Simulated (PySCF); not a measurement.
Compound: C4H11P.
Atom-mapped SMILES: `[CH3:1][CH2:2][PH:3][CH2:4][CH3:5]` (hydrogens: H6, H7, H8 on C1; H9, H10 on C2; H11 on P3; H12, H13 on C4; H14, H15, H16 on C5)

The same species was optimised twice, with GFN2-xTB and with PBE0-D3(BJ)/def2-SVP (PySCF), and the same property calculations (PySCF, gas phase) were run on both structures.

```
     coordinate  GFN2-xTB  PBE0-D3(BJ)/def2-SVP  change
     P3–H11 (Å)     1.404                 1.432  +0.028
     C5–H15 (Å)     1.088                 1.102  +0.014
     C5–H14 (Å)     1.088                 1.101  +0.013
      C1–H6 (Å)     1.088                 1.101  +0.013
      C1–H8 (Å)     1.089                 1.102  +0.013
      C1–H7 (Å)     1.089                 1.101  +0.012
     C5–H16 (Å)     1.089                 1.101  +0.012
      C2–H9 (Å)     1.094                 1.103  +0.009
     C4–H13 (Å)     1.094                 1.103  +0.009
     C4–H12 (Å)     1.095                 1.103  +0.008
     C2–H10 (Å)     1.095                 1.103  +0.008
      C2–P3 (Å)     1.865                 1.863  -0.002
      P3–C4 (Å)     1.865                 1.863  -0.002
      C1–C2 (Å)     1.523                 1.522  -0.001
      C4–C5 (Å)     1.523                 1.522  -0.001
   C2–P3–C4 (°)      97.8                 100.1    +2.3
  C4–P3–H11 (°)      95.2                  96.8    +1.6
  C2–P3–H11 (°)      95.2                  96.8    +1.6
 H12–C4–H13 (°)     108.0                 106.6    -1.4
  H9–C2–H10 (°)     108.0                 106.6    -1.4
 H15–C5–H16 (°)     108.5                 107.4    -1.1
   H7–C1–H8 (°)     108.5                 107.4    -1.1
   P3–C4–C5 (°)     111.5                 112.5    +1.0
C1–C2–P3–C4 (°)       169                   169       0
C2–P3–C4–C5 (°)      -168                  -169      -1
```

Rotational constants: A = 12599, B = 1675, C = 1566 MHz (GFN2-xTB) against A = 12875, B = 1642, C = 1539 MHz (PBE0-D3(BJ)/def2-SVP). Point groups within 0.08 Å: Cs and Cs.

On the GFN2-xTB structure: HOMO (eV) -6.77 [PBE0/pcSseg-1]; LUMO (eV) 0.89 [PBE0/pcSseg-1]; dipole (D) 1.34 [PBE0/pcSseg-1]; GIAO shielding of C1/C5 (mean) (ppm) 172.5 [PBE0/pcSseg-1]; GIAO shielding of C2/C4 (mean) (ppm) 163.7 [PBE0/pcSseg-1]; GIAO shielding of P3 (ppm) 400.2 [PBE0/pcSseg-1].

Task: What do these properties become on the PBE0-D3(BJ)/def2-SVP structure?

Result: 
```
                                    property          level  on GFN2-xTB  on PBE0-D3(BJ)/def2-SVP  change
                                   HOMO (eV)  PBE0/pcSseg-1        -6.77                    -6.65   +0.12
                                   LUMO (eV)  PBE0/pcSseg-1         0.89                     0.91   +0.02
                                  dipole (D)  PBE0/pcSseg-1         1.34                     1.38   +0.04
energy, GFN2-xTB geometry as zero (kcal/mol)  PBE0/pcSseg-1          0.0                     -0.8    -0.8
        GIAO shielding of C1/C5 (mean) (ppm)  PBE0/pcSseg-1        172.5                    170.9    -1.6
        GIAO shielding of C2/C4 (mean) (ppm)  PBE0/pcSseg-1        163.7                    163.6    -0.1
                  GIAO shielding of P3 (ppm)  PBE0/pcSseg-1        400.2                    385.6   -14.6
```

The heavy atoms differ by 0.026 Å rms after alignment. Among all bonds P3–H11 changes most (+0.028 Å). Changes are differences of the printed values. Neither structure is proved a minimum here.

Conformer computed: `[CH3:1][CH2:2][PH:3][CH2:4][CH3:5]`: C1–C2–P3–C4 169°, C2–P3–C4–C5 -169°.

Wall-clock times with 16 atoms in the input: PBE0/pcSseg-1 NMR shielding (2 runs), 13 to 16 s each; PBE0-D3(BJ)/def2-SVP geometry optimisation, 23 s. They ran on one thread of Arm Neoverse V1 (where recorded). Each time covers all that its run computed. Some hosts were shared with other jobs, which can slow a run.
